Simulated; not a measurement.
Molecule: acetone, C$_{3}$H$_{6}$O, charge 0, multiplicity 1. SMILES: CC(C)=O
Geometry from a B3LYP-D3(BJ)/def2-TZVP optimisation:
```xyz
10

O      0.0064     0.0008     1.3943
C      0.0009     0.0001     0.1856
C     -0.0052     1.2854    -0.6124
C     -0.0004    -1.2861    -0.6109
H      0.0027     2.1413     0.0581
H     -0.0022    -2.1412     0.0607
H     -0.8899     1.3263    -1.2530
H      0.8653     1.3241    -1.2721
H      0.8783    -1.3278    -1.2596
H     -0.8769    -1.3256    -1.2626
```
Charge 0, spin multiplicity 1.

Computed values are from the program. Correlated levels leave the core frozen unless marked. Open shells are spin-unrestricted. No spin-orbit coupling. Non-relativistic. CBS(X,Y): correlation extrapolated as X^-3; Hartree-Fock from the larger set. The bracket is a focal-point correction in the basis named.

```
Item                                                                                                                                                   Value
-------------------------------------  ---------------------------------------------------------------------------------------------------------------------
atomisation energy De                                                                     4092.0 kJ/mol at RI-MP2/CBS(cc-pVTZ,cc-pVQZ)+[CCSD(T)-MP2]/cc-pVTZ
total energy                                                                               -192.9367 Eh at RI-MP2/CBS(cc-pVTZ,cc-pVQZ)+[CCSD(T)-MP2]/cc-pVTZ
dipole moment                                                                                                                  2.91 D at CCSD(T)/aug-cc-pVDZ
T1 diagnostic                                                                                                                          0.013 at CCSD/cc-pVTZ
measured enthalpy of formation, 298 K  -216.1 kJ/mol (Active Thermochemical Tables 1.112 (ions: stationary electron), as tabulated in the package chemicals)
measured dipole moment                                                   2.88 D (NIST CCCBDB, as tabulated in the package chemicals; older table, unchecked)
```
